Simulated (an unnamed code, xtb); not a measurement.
# Relative energy of two isomers of CH5FNO2+

Structure a: `O[NH2+][C@H](O)F`, a singlet. Structure b: `[NH3+]O[C@H](O)F`, a singlet. Both are isolated ions in the gas phase, relaxed with B3LYP-D3(BJ)/def2-SVP; the shapes shown needn't be the lowest conformers.

a (Å):

```xyz
10

C     0.4912    1.1193   -0.3596
F     1.8131    0.9827   -0.2268
N    -0.0897   -0.3002   -0.3470
O     0.2301   -1.0310   -1.4832
O     0.1047    1.5825   -1.5646
H     0.0953   -0.4123   -2.2342
H     0.3123   -0.8305    0.4446
H    -1.1186   -0.2583   -0.2182
H     0.0791    1.6460    0.5224
H     0.3550    2.5108   -1.7118
```

b (Å):

```xyz
10

C     0.4510   -0.1413    0.5596
F     1.4279   -0.5420    1.4060
N    -0.3547   -2.2924    0.2396
O    -0.6637   -1.0136    0.7281
O     0.8464   -0.2760   -0.7327
H     0.2690   -2.7962    0.8968
H    -1.2529   -2.7926    0.1529
H     0.0655    0.8463    0.8619
H     1.5870    0.3112   -0.9588
H     0.1076   -2.2000   -0.6892
```

Energies in hartree; the thermal terms are from B3LYP-D3(BJ)/def2-SVP harmonic frequencies (ideal gas, rigid rotor, one conformer each, 600 K, 1 atm) and include the zero-point energy:

```
                              a           b
E, CCSD(T)/def2-SVP  −344.722329  −344.730258
    E, MP2/def2-SVP  −344.668709  −344.676324
  E, MP2/def2-TZVPP  −345.329526  −345.337080
  zero-point energy     0.079928     0.079783
       H(600 K) − E     0.099476     0.099381
       G(600 K) − E     0.011091     0.010188
```

Question: Correct the CCSD(T) difference for the basis set by the MP2 change, then work out ΔE, ΔE₀, ΔH and ΔG for a → b in kJ/mol (1 Eh = 2625.50 kJ/mol) and the equilibrium ratio [b]/[a].

Answer: 1. Differences b − a: CCSD(T) −0.007929, MP2 in the small set −0.007615, MP2 in the large set −0.007554 Eh.
2. ΔE = −0.007929 + (−0.007554 − (−0.007615)) = −0.007868 Eh = −20.66 kJ/mol.
3. ΔE₀ = ΔE + ΔZPE = −0.007868 + (−0.000145) Eh = −21.04 kJ/mol.
4. ΔH = ΔE + (−0.000095) Eh = −20.91 kJ/mol.
5. ΔG = ΔE + (−0.000903) Eh = −23.03 kJ/mol, so ΔS = (ΔH − ΔG)/T = +3.5 J/(mol K).
6. kT = 1.9001 mEh, so K = [b]/[a] = exp(−ΔG/kT) = exp(+4.62) ≈ 100.

Structure b is favoured at this temperature. An error of 4 kJ/mol in ΔG would change K by a factor of 2.2. Mirror images and further conformers aren't counted.

As drawn, b has 1 C–O, 1 N–H in place of 1 C–N, 1 O–H.

Other levels gave ΔE = −31.4 (GFN2-xTB); −41.1 (HF/STO-3G, GFN2-xTB geometries); −25.8 (r2SCAN-D4/def2-SVP, GFN2-xTB geometries); −22.8 (B3LYP-D3(BJ)/def2-SVP); −27.1 (HF/def2-SVP); −20.0 (MP2/def2-SVP); −20.8 (CCSD(T)/def2-SVP) kJ/mol. The correlated steps freeze 5 core orbitals. Programs: unnamed code, xtb 6.7.1.

Wall times with 10 atoms in the input: unnamed code (12 runs), 0.14 to 84 s each. They ran on 2 threads of Arm Neoverse V1. Each time covers all that its run computed. The hosts were shared, so the times are rough. The unnamed code was a development build.
